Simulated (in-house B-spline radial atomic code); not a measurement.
## Functionals against NIST's ionisation energies down a group: Be to Ra

Ionisation energies as differences of self-consistent total energies from a B-spline radial code for spherical atoms: all electrons, radial basis limit, scalar-relativistic (one-electron X2C), spin-polarised at highest spin, spherical densities; exact exchange is averaged over the determinants of each configuration. No spin-orbit coupling, Breit or QED terms. NIST's values run from ground level to ground level, so in open shells the differences also hold multiplet and fine-structure energies that spherical high-spin averages miss. Columns give computed minus NIST, in eV; a star marks a semi-empirical value. Species are left out where the tabulated value is theory, is uncertain by more than 0.12 eV, or (13 ions, such as In⁴⁺, Te⁴⁺ and Bi⁴⁺) lies off its series for all methods alike, which flatters the means a little.

```tsv
species	shell	NIST (eV)	Hartree-Fock	PBEsol	RPBE	BP86	wB97X
Be	2s	9.32	-1.28	-0.43	-0.25	-0.21	-0.45
Mg	3s	7.65	-1.03	-0.11	-0.01	+0.07	-0.03
Ca	4s	6.11	-0.98	-0.07	-0.04	+0.09	+0.10
Sr	5s	5.69	-0.95	-0.03	-0.03	+0.13	+0.16
Ba	6s	5.21	-0.94	-0.03	-0.05	+0.12	+0.16
Ra	7s	5.28	-0.95	-0.02	-0.06	+0.14	+0.20
```

**Question.** How do the methods rank, and which species is hardest?

**Answer.** Mean absolute (signed) differences: RPBE 0.07 (-0.07) eV; PBEsol 0.11 (-0.11) eV; BP86 0.13 (+0.06) eV; wB97X 0.19 (+0.02) eV; Hartree-Fock 1.02 (-1.02) eV. For Be, which loses a 2s electron, the nearest method is off by -0.21 eV, the largest such miss. Hartree-Fock comes too low mainly by the correlation energy of the removed electron.

Time and hardware: 30 timed runs behind this needed 0.11 to 9.7 s of wall time each (median 0.43 s), on one thread (processor not recorded).
